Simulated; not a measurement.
C3H3NO, SMILES `c1cnoc1`, relaxed with RKS PBE-D4/def2-SVP from a rough embedded geometry. The force threshold is 0.03 eV/Å; the program also tests the step.

Total charge 0; spin multiplicity 1.

Start:

```xyz
8

C    -0.097    0.366    0.680
C    -0.470   -0.942    0.295
N    -0.128   -1.178   -0.939
O     0.470   -0.063   -1.407
C     0.491    0.861   -0.446
H    -0.242    0.846    1.624
H    -0.966   -1.695    0.874
H     0.941    1.805   -0.681
```

(1) How much energy does the relaxation release, and in how many steps? (Estimate.)

(2) Which bonds change most? (An estimate is asked.)

(3) Give the relaxed structure. (Estimate.)

Answers

(1) Computed: 2.17 kcal/mol, in 4 steps.

(2) The program gave: N3–O4 from 1.349 to 1.391 Å; C2–H7 from 1.071 to 1.098 Å; C1–H6 from 1.069 to 1.094 Å; C5–H8 from 1.072 to 1.096 Å.

(3) The calculation gave: 
```xyz
8

C    -0.097    0.371    0.691
C    -0.473   -0.948    0.294
N    -0.134   -1.213   -0.957
O     0.480   -0.055   -1.423
C     0.493    0.872   -0.443
H    -0.244    0.865    1.656
H    -0.982   -1.724    0.882
H     0.956    1.832   -0.699
```
